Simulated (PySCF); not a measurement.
# SiB (quartet): basis, grid and Hamiltonian

Aim: see how much the energy and properties of SiB (quartet) depend on the numerical set-up.

Method: method and basis as typed in the scripts; program: PySCF 2.14.0.

3 further runs of the same task are left out: 3 that didn't finish.

**1. The starting structure**

SiB (quartet): 2 atoms, charge 0, spin multiplicity 4.

Bond lengths: Si1–B2 2.026 Å.

**2. The base run**

File input.py:

```python
from pyscf import gto, scf, cc

mol = gto.M(
    atom='Si 0 0 0; B 0 0 2.026',
    basis='def2-svpd',
    charge=0,
    spin=3,
    verbose=4,
)
mf = scf.UHF(mol)
mf = mf.density_fit(auxbasis='def2-universal-jkfit')
mf.kernel()
mycc = cc.CCSD(mf)
mycc.kernel()
e = mycc.ipccsd(nroots=3)[0]
print('roots (eV) =', (e*27.211386).round(3))
mf.dip_moment()
print('orbital energies (hartree):', [e[max(0, n-3):n+3].round(4) for e, n in zip(mf.mo_energy, mol.nelec)])
```

Command:

```
OMP_NUM_THREADS=1 python input.py
```

Its log is not repeated here.

It gives: E(SCF) = -313.338342 Eh, 14 cycles, E(CCSD) − E(SCF) = -0.15546 Eh, ⟨S²⟩ = 3.758, μ = 0.01 D, ionisation roots 8.742, 8.742, 9.022 eV.

The bond length is a typed value, not an optimised one. The quartet is typed in the script; nothing here shows that it is the ground state.

**3. 6-311++g****

Edit 1 changes basis set: def2-svpd → 6-311++g**.

input.py, as its differences from that of step 2:

```diff
@@ -4,3 +4,3 @@
     atom='Si 0 0 0; B 0 0 2.026',
-    basis='def2-svpd',
+    basis='6-311++g**',
     charge=0,
```

Command:

```
OMP_NUM_THREADS=1 python input.py
```

Log:

```text
PySCF version 2.14.0

[INPUT] verbose = 4
[INPUT] num. atoms = 2
[INPUT] num. electrons = 19
[INPUT] charge = 0
[INPUT] spin (= nelec alpha-beta = 2S) = 3
[INPUT] symmetry False subgroup None
[INPUT] Mole.unit = angstrom
[INPUT] Symbol           X                Y                Z      unit          X                Y                Z       unit  Magmom
[INPUT]  1 Si     0.000000000000   0.000000000000   0.000000000000 AA    0.000000000000   0.000000000000   0.000000000000 Bohr   0.0
[INPUT]  2 B      0.000000000000   0.000000000000   2.026000000000 AA    0.000000000000   0.000000000000   3.828585128369 Bohr   0.0

nuclear repulsion = 18.2835166655479
number of shells = 24
number of NR pGTOs = 84
number of NR cGTOs = 52
basis = 6-311++g**
ecp = {}

******** <class 'pyscf.df.df_jk.DFUHF'> ********
method = DFUHF
initial guess = minao
damping factor = 0
level_shift factor = 0
DIIS = <class 'pyscf.scf.diis.CDIIS'>
diis_start_cycle = 1
diis_space = 8
diis_damp = 0
SCF conv_tol = 1e-09
SCF conv_tol_grad = None
SCF max_cycles = 50
direct_scf = False
number electrons alpha = 11  beta = 8
Set gradient conv threshold to 3.16228e-05
******** <class 'pyscf.df.df.DF'> ********
auxbasis = def2-universal-jkfit
init E= -313.263507771045
[... the frontier-level lines of each cycle are left out ...]

cycle= 1 E= -313.412356872437  delta_E= -0.149  |g|= 0.148  |ddm|= 0.891
cycle= 2 E= -313.444492551893  delta_E= -0.0321  |g|= 0.0622  |ddm|= 0.409
cycle= 3 E= -313.450139120726  delta_E= -0.00565  |g|= 0.0325  |ddm|= 0.139
cycle= 4 E= -313.453349133972  delta_E= -0.00321  |g|= 0.0194  |ddm|= 0.132
cycle= 5 E= -313.454977075082  delta_E= -0.00163  |g|= 0.0143  |ddm|= 0.08
cycle= 6 E= -313.456211303706  delta_E= -0.00123  |g|= 0.0102  |ddm|= 0.0794
cycle= 7 E= -313.457216911885  delta_E= -0.00101  |g|= 0.00608  |ddm|= 0.102
cycle= 8 E= -313.457516260707  delta_E= -0.000299  |g|= 0.00325  |ddm|= 0.0493
cycle= 9 E= -313.457631571244  delta_E= -0.000115  |g|= 0.00166  |ddm|= 0.0355
cycle= 10 E= -313.457649316406  delta_E= -1.77e-05  |g|= 0.000502  |ddm|= 0.0194
cycle= 11 E= -313.457650611778  delta_E= -1.3e-06  |g|= 0.000185  |ddm|= 0.00429
cycle= 12 E= -313.457650711221  delta_E= -9.94e-08  |g|= 0.000117  |ddm|= 0.00244
cycle= 13 E= -313.457650740015  delta_E= -2.88e-08  |g|= 2.41e-05  |ddm|= 0.000522
cycle= 14 E= -313.4576507419  delta_E= -1.88e-09  |g|= 3.36e-06  |ddm|= 0.000198
cycle= 15 E= -313.457650741928  delta_E= -2.8e-11  |g|= 8.99e-07  |ddm|= 1.98e-05
Extra cycle  E= -313.457650741929  delta_E= -1.14e-12  |g|= 4.98e-07  |ddm|= 3.04e-06
converged SCF energy = -313.457650741929  <S^2> = 3.7581097  2S+1 = 4.0040528

******** <class 'pyscf.cc.dfuccsd.UCCSD'> ********
CC2 = 0
CCSD nocc = (np.int64(11), np.int64(8)), nmo = (52, 52)
max_cycle = 50
direct = 0
conv_tol = 1e-07
conv_tol_normt = 1e-06
diis_space = 6
diis_start_cycle = 0
diis_start_energy_diff = 1e+09
Init t2, MP2 energy = -0.256151197298442
Init E_corr(UCCSD) = -0.256151197298782
cycle = 1  E_corr(UCCSD) = -0.274009106500742  dE = -0.0178579092  norm(t1,t2) = 0.0867007
cycle = 2  E_corr(UCCSD) = -0.281029078580281  dE = -0.00701997208  norm(t1,t2) = 0.0378726
cycle = 3  E_corr(UCCSD) = -0.28457249916261  dE = -0.00354342058  norm(t1,t2) = 0.0257087
cycle = 4  E_corr(UCCSD) = -0.286045025947888  dE = -0.00147252679  norm(t1,t2) = 0.0124252
cycle = 5  E_corr(UCCSD) = -0.286094119340271  dE = -4.90933924e-05  norm(t1,t2) = 0.00846209
cycle = 6  E_corr(UCCSD) = -0.286328272605077  dE = -0.000234153265  norm(t1,t2) = 0.00317609
cycle = 7  E_corr(UCCSD) = -0.286374715403904  dE = -4.64427988e-05  norm(t1,t2) = 0.00119507
cycle = 8  E_corr(UCCSD) = -0.28636687650534  dE = 7.83889856e-06  norm(t1,t2) = 0.000417519
cycle = 9  E_corr(UCCSD) = -0.286370041194634  dE = -3.16468929e-06  norm(t1,t2) = 0.000163349
cycle = 10  E_corr(UCCSD) = -0.286369980528812  dE = 6.06658224e-08  norm(t1,t2) = 5.14047e-05
cycle = 11  E_corr(UCCSD) = -0.286368473142682  dE = 1.50738613e-06  norm(t1,t2) = 2.24575e-05
cycle = 12  E_corr(UCCSD) = -0.286368248348688  dE = 2.24793994e-07  norm(t1,t2) = 9.06476e-06
cycle = 13  E_corr(UCCSD) = -0.286368158746098  dE = 8.960259e-08  norm(t1,t2) = 3.79042e-06
cycle = 14  E_corr(UCCSD) = -0.286368192989007  dE = -3.42429093e-08  norm(t1,t2) = 1.73236e-06
cycle = 15  E_corr(UCCSD) = -0.286368227212795  dE = -3.42237878e-08  norm(t1,t2) = 5.81431e-07
UCCSD converged
E(UCCSD) = -313.744018969142  E_corr = -0.2863682272127948

******** <class 'pyscf.cc.eom_uccsd.EOMIP'> ********
max_space = 20
max_cycle = 50
conv_tol = 1e-07
partition = None
EOM-CCSD root 0 E = 0.317109614598552  qpwt = 0.950444  conv = True
EOM-CCSD root 1 E = 0.3171096427523639  qpwt = 0.950444  conv = True
EOM-CCSD root 2 E = 0.3287053394730727  qpwt = 0.902016  conv = True
roots (eV) = [8.629 8.629 8.945]
Dipole moment(X, Y, Z, Debye):  0.00000,  0.00000,  0.13189
orbital energies (hartree): [array([-0.3548, -0.3136, -0.3136,  0.023 ,  0.023 ,  0.0655]), array([-4.2473, -0.5882, -0.3731,  0.007 ,  0.007 ,  0.0213])]
```

It took 17 s on 1 thread of Arm Neoverse V2, shared host; peak memory 0.2 GiB.

Result: E(SCF) = -313.457651 Eh (-3.2466 eV from the base), 15 cycles, E(CCSD) − E(SCF) = -0.28637 Eh, ⟨S²⟩ = 3.758, μ = 0.13 D, ionisation roots 8.629, 8.629, 8.945 eV.

**4. Cc-pvdz-dk (X2C on)**

Edit 2 changes basis set: def2-svpd → cc-pvdz-dk; spin-free X2C: off → on.

input.py, as its differences from that of step 2:

```diff
@@ -4,3 +4,3 @@
     atom='Si 0 0 0; B 0 0 2.026',
-    basis='def2-svpd',
+    basis='cc-pvdz-dk',
     charge=0,
@@ -10,2 +10,3 @@
 mf = scf.UHF(mol)
+mf = mf.sfx2c1e()
 mf = mf.density_fit(auxbasis='def2-universal-jkfit')
```

Command:

```
OMP_NUM_THREADS=1 python input.py
```

Log:

```text
[... 14 set-up lines left out, the same as in an earlier log ...]
number of shells = 10
number of NR pGTOs = 67
number of NR cGTOs = 32
basis = cc-pvdz-dk
[... 2 set-up lines left out, the same as in an earlier log ...]
******** <class 'pyscf.df.df_jk.DFsfX2C1eUHF'> ********
method = DFsfX2C1eUHF
[... 13 set-up lines left out, the same as in an earlier log ...]
******** <class 'pyscf.x2c.sfx2c1e.SpinFreeX2CHelper'> ********
approx = 1e
xuncontract = 1
[... 3 set-up lines left out, the same as in an earlier log ...]
init E= -313.881517794626
[... the frontier-level lines of each cycle are left out ...]

cycle= 1 E= -314.031252199104  delta_E= -0.15  |g|= 0.125  |ddm|= 0.998
cycle= 2 E= -314.053974495751  delta_E= -0.0227  |g|= 0.0503  |ddm|= 0.297
cycle= 3 E= -314.058650760294  delta_E= -0.00468  |g|= 0.0299  |ddm|= 0.0987
cycle= 4 E= -314.061448413612  delta_E= -0.0028  |g|= 0.0183  |ddm|= 0.0891
cycle= 5 E= -314.063269530613  delta_E= -0.00182  |g|= 0.013  |ddm|= 0.072
cycle= 6 E= -314.06474807618  delta_E= -0.00148  |g|= 0.00795  |ddm|= 0.0844
cycle= 7 E= -314.065367774918  delta_E= -0.00062  |g|= 0.00422  |ddm|= 0.0641
cycle= 8 E= -314.06552510636  delta_E= -0.000157  |g|= 0.00176  |ddm|= 0.0348
cycle= 9 E= -314.065555518139  delta_E= -3.04e-05  |g|= 0.000991  |ddm|= 0.0206
cycle= 10 E= -314.065557888644  delta_E= -2.37e-06  |g|= 0.000473  |ddm|= 0.00707
cycle= 11 E= -314.065558500999  delta_E= -6.12e-07  |g|= 0.000133  |ddm|= 0.00197
cycle= 12 E= -314.065558553531  delta_E= -5.25e-08  |g|= 2.49e-05  |ddm|= 0.000714
cycle= 13 E= -314.065558555014  delta_E= -1.48e-09  |g|= 4.14e-06  |ddm|= 0.000118
cycle= 14 E= -314.065558555055  delta_E= -4.1e-11  |g|= 1.12e-06  |ddm|= 2.07e-05
Extra cycle  E= -314.065558555057  delta_E= -2.61e-12  |g|= 6.01e-07  |ddm|= 3.08e-06
converged SCF energy = -314.065558555057  <S^2> = 3.7575205  2S+1 = 4.0037585

******** <class 'pyscf.cc.dfuccsd.UCCSD'> ********
CC2 = 0
CCSD nocc = (np.int64(11), np.int64(8)), nmo = (32, 32)
max_cycle = 50
direct = 0
conv_tol = 1e-07
conv_tol_normt = 1e-06
diis_space = 6
diis_start_cycle = 0
diis_start_energy_diff = 1e+09
Init t2, MP2 energy = -0.119736371600107
Init E_corr(UCCSD) = -0.119736371600658
cycle = 1  E_corr(UCCSD) = -0.13889030830947  dE = -0.0191539367  norm(t1,t2) = 0.0840556
cycle = 2  E_corr(UCCSD) = -0.145273396461384  dE = -0.00638308815  norm(t1,t2) = 0.0375805
cycle = 3  E_corr(UCCSD) = -0.14930678013826  dE = -0.00403338368  norm(t1,t2) = 0.0246207
cycle = 4  E_corr(UCCSD) = -0.150309766525258  dE = -0.00100298639  norm(t1,t2) = 0.0113513
cycle = 5  E_corr(UCCSD) = -0.150390171499613  dE = -8.04049744e-05  norm(t1,t2) = 0.00790163
cycle = 6  E_corr(UCCSD) = -0.150620908744731  dE = -0.000230737245  norm(t1,t2) = 0.00295416
cycle = 7  E_corr(UCCSD) = -0.150614805200125  dE = 6.10354461e-06  norm(t1,t2) = 0.000966283
cycle = 8  E_corr(UCCSD) = -0.150625770488608  dE = -1.09652885e-05  norm(t1,t2) = 0.00032126
cycle = 9  E_corr(UCCSD) = -0.150628718671939  dE = -2.94818333e-06  norm(t1,t2) = 0.00010427
cycle = 10  E_corr(UCCSD) = -0.150627731386318  dE = 9.87285622e-07  norm(t1,t2) = 4.01127e-05
cycle = 11  E_corr(UCCSD) = -0.150626427203368  dE = 1.30418295e-06  norm(t1,t2) = 1.51281e-05
cycle = 12  E_corr(UCCSD) = -0.150626334951988  dE = 9.22513807e-08  norm(t1,t2) = 5.81694e-06
cycle = 13  E_corr(UCCSD) = -0.150626432004529  dE = -9.70525413e-08  norm(t1,t2) = 2.85263e-06
cycle = 14  E_corr(UCCSD) = -0.150626547519737  dE = -1.15515208e-07  norm(t1,t2) = 1.28298e-06
cycle = 15  E_corr(UCCSD) = -0.150626570332717  dE = -2.281298e-08  norm(t1,t2) = 3.3729e-07
UCCSD converged
E(UCCSD) = -314.2161851253899  E_corr = -0.1506265703327165

******** <class 'pyscf.cc.eom_uccsd.EOMIP'> ********
max_space = 20
max_cycle = 50
conv_tol = 1e-07
partition = None
EOM-CCSD root 0 E = 0.3186502495550464  qpwt = 0.952121  conv = True
EOM-CCSD root 1 E = 0.3186502495815606  qpwt = 0.952121  conv = True
EOM-CCSD root 2 E = 0.328277132220392  qpwt = 0.905029  conv = True
roots (eV) = [8.671 8.671 8.933]
Dipole moment(X, Y, Z, Debye):  0.00000,  0.00000,  0.04324
orbital energies (hartree): [array([-0.3515, -0.3135, -0.3135,  0.0366,  0.0366,  0.1783]), array([-4.2457, -0.5852, -0.3731,  0.023 ,  0.023 ,  0.0479])]
```

It took 4.2 s on 1 thread of Arm Neoverse V2, shared host.

Result: E(SCF) = -314.065559 Eh, 14 cycles, E(CCSD) − E(SCF) = -0.15063 Eh, ⟨S²⟩ = 3.758, μ = 0.04 D, ionisation roots 8.671, 8.671, 8.933 eV.

**5. Comparison**

| run | E(SCF) (hartree) | from base (eV) | cycles | gap, α spin (eV) | SCF dipole (D) | functions | after the SCF |
| --- | --- | --- | --- | --- | --- | --- | --- |
| base | -313.338342 | 0 | 14 | 9.45 | 0.01 | 44 | CCSD correlation -4.230 eV, first root 8.74 eV |
| 6-311++g** | -313.457651 | -3.2466 | 15 | 9.16 | 0.13 | 52 | CCSD correlation -7.792 eV, first root 8.63 eV |
| cc-pvdz-dk (X2C on) | -314.065559 | not comparable | 14 | 9.53 | 0.04 | 32 | CCSD correlation -4.099 eV, first root 8.67 eV |

Wall time on 1 thread of Arm Neoverse V2, shared host, start-up included: base 9.9 s; 6-311++g** 17 s; cc-pvdz-dk (X2C on) 4.2 s.

What this shows: 6-311++g** (52 functions) gives an energy 3.25 eV lower than def2-svpd (44).
